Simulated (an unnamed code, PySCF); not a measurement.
Reaction (SMILES): O=C=S + H+ → O=C=[SH+] (at S, the best of the heteroatom sites tried; carbon was not tried)

Wanted: proton affinity (electronic), in kcal/mol. Positive where the reaction releases energy. Terms: dispersion terms only where a functional's name holds one; non-relativistic; valence correlation only; no spin-orbit coupling. CBS marks a two-point X^-3 extrapolation of the correlation energy; Hartree-Fock from the larger set. First-principles rows: single points at B3LYP-D3(BJ) geometries (unnamed code).

| species | coefficient | E at BP86/def2-SVP (PySCF), Eh | E at PBE0/def2-TZVPD (unnamed code), Eh |
|---|---|---|---|
| O=C=S | +1 | -511.37902 | -511.33805 |
| H+ | +1 | 0.00000 | 0.00000 |
| O=C=[SH+] | -1 | -511.61725 | -511.58027 |

Coupled cluster (unnamed code) is a level with limits of its own, used here on species with T1 under 0.025 (0.045 for open shells) and stable references: CCSD(T)/CBS(cc-pV(T+d)Z,cc-pV(Q+d)Z). Value to compare with, CCSD(T)/CBS(cc-pV(T+d)Z,cc-pV(Q+d)Z) (unnamed code): 153.4 kcal/mol. 1 Eh = 627.5095 kcal/mol.

Task: Compute it at each level from the table, and compare with CCSD(T)/CBS(cc-pV(T+d)Z,cc-pV(Q+d)Z) (unnamed code).

Result: 
- BP86/def2-SVP: the sum of coefficient times E is 0.23823 Eh, or 149.49 kcal/mol. Result: 149.5 kcal/mol. Its difference against CCSD(T)/CBS(cc-pV(T+d)Z,cc-pV(Q+d)Z) (unnamed code) is -3.9 kcal/mol.
- PBE0/def2-TZVPD: the sum of coefficient times E is 0.24222 Eh, or 152.00 kcal/mol. Result: 152.0 kcal/mol. Its difference against CCSD(T)/CBS(cc-pV(T+d)Z,cc-pV(Q+d)Z) (unnamed code) is -1.4 kcal/mol.
